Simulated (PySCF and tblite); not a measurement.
C4H8F2, numbered as in [CH3:1][C@@H:2]([F:3])[C@H:4]([CH3:5])[F:6].

Geometries PBE0-D3(BJ)/def2-SVP; weights from PBE0-D3(BJ)/def2-TZVP energies and GFN2-xTB thermal corrections, with symmetry numbers and mirror pairs. Conformers within 2.5 kcal/mol (GFN2-xTB free energy) were kept, 5 at most. Couplings: B3LYP/pcSseg-1 with pcJ-1 on H, F (gas phase; spin-dipole term only for pairs with B, N, F, Si or P). Couplings are for ¹⁹F, ¹H. Run with PySCF (density fitting) and tblite.

Torsions listed: F3–C2–C4–F6. Of a mirror pair one member is shown.

```tsv
conformer	shape	weight %
1	180°	57.6
2	73°	42.4
```

**Question.** Give the couplings in each conformer and the averages at 298.15 K (pairs that fast motion interchanges averaged).

**Answer.** 
```tsv
coupling	pairs	1	2	average (Hz)
³J(H1,F3)	6	24.9	22.8	24.0
²J(H2,F3)	2	55.0	55.5	55.2
³J(F3,H4)	2	1.3	22.1	10.1
⁴J(F3,H5)	6	3.4	1.1	2.4
²J(H1,H1)	6	-14.3	-14.5	-14.4
³J(H1,H2)	6	6.7	7.3	7.0
³J(H2,H4)	1	9.5	1.1	5.9
```

Computed couplings to fluorine can be off by tens of per cent at such levels.

F–F couplings are left out: such levels miss them by tens of Hz and can give the wrong sign.

Time and hardware: the run behind this (14 atoms in its input) took 1.9 min on one thread of Intel Xeon Platinum 8124M. The host was shared with other jobs.
